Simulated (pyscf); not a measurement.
[HN=SiH]• + hydrogen fluoride (HF) -> •HN–SiH₂–F, an insertion (doublet surface; F–H broken, H–Si, F–Si formed). Structures and frequencies: ωB97X-D3(BJ)/def2-SVP in PySCF. MP2 and CC: frozen core, UHF for open shells. ΔMP2 is the change of the MP2 total energy from the triple- to the quadruple-zeta basis. Energies in kcal/mol from the separated reactants.

Small-basis levels: PySCF, no dispersion term, spherical d functions. AM1 to PM7: differences of heats of formation from MOPAC. Open shells are spin-unrestricted. 

| level | barrier | reaction energy |
|---|---|---|
| HF/STO-3G | 39.3 | -90.2 |
| MP2/6-31G* | [?] | -67.9 |
| BP86/6-31G* | 3.9 | -57.5 |
| B3LYP/STO-3G | 4.2 | -77.5 |
| M06-2X/6-31G* | [?] | -66.2 |
| B3LYP/def2-SVP | 12.5 | -55.9 |
| AM1 | 49.2 | -27.7 |
| CCSD(T)/def2-TZVPP + ΔMP2(QZVPP) | [?] | -54.6 |

**Question.** Fill in the missing entries.

**Answer.** 
- MP2/6-31G*, barrier: 17.5
- M06-2X/6-31G*, barrier: 12.8
- CCSD(T)/def2-TZVPP + ΔMP2(QZVPP), barrier: 20.8

Against the last row the barrier runs from -17.0 (BP86/6-31G*) to +28.4 kcal/mol (AM1). CCSD(T)/def2-TZVPP + ΔMP2(QZVPP) has limits of its own. On the reactant side the descent ends in a complex, 8.0 kcal/mol under the separated species and 22.9 kcal/mol under the saddle at ωB97X-D3(BJ)/def2-TZVP. At ωB97X-D3(BJ) the barrier from the zero used here is 15.0 kcal/mol. From the product side, HN=SiH–F + H• lies, by one bond made or cut, 25.5 kcal/mol under this saddle at ωB97M-D3(BJ). The same reactants have a lower exit, to H₂N–SiH•–F (barrier +1.2 kcal/mol at ωB97M-D3(BJ), against +16.4 kcal/mol here). •HN–SiH₂–F lies 17.7 kcal/mol over its isomer H₂N–SiH•–F (electronic energy, ωB97M-D3(BJ)). This is the saddle that the search found; another between the same sides may lie lower. The CCSD(T) − MP2 part came from the unnamed code, without density fitting, on the same reference. An open-shell T1 diagnostic exceeds 0.045. A UHF reference is spin-contaminated (<S²> up to 0.90), which harms MP2 most.
